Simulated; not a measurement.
The gradient vanishes at this geometry of AlCl3 (charge +1), reached from a start meant as [AlCl3]+, here in pieces Cl3 + Al.

```xyz
4

Al     1.4746    -0.7530     0.9241
Cl    -1.5827    -1.4931     0.2096
Cl     0.6269     2.0490    -0.4353
Cl    -0.5212     0.1997    -0.6919
```
Charge +1, spin multiplicity 2.

Q: Minimum or saddle, according to PBE/def2-TZVP, unrestricted as run?

A: First-order saddle, 107i cm⁻¹. Modes (cm⁻¹): 107i, 78, 119, 170, 279, 311. The lowest imaginary mode moves mainly Al1, Cl3, Cl2. Stepping along it and relaxing lowers the energy by 43.6 kcal/mol: it rearranges (lost Cl3–Cl4; formed Al1–Cl3, Al1–Cl4), and the point group is then Cs (minimum). Another start of this set ends 57.2 kcal/mol lower than the final point (the intended structure, bonds Al1–Cl2, Al1–Cl3, Al1–Cl4; D3h). At the final point <S²> = 0.75. At the first point: Which piece holds the charge and spin is not read from the run.
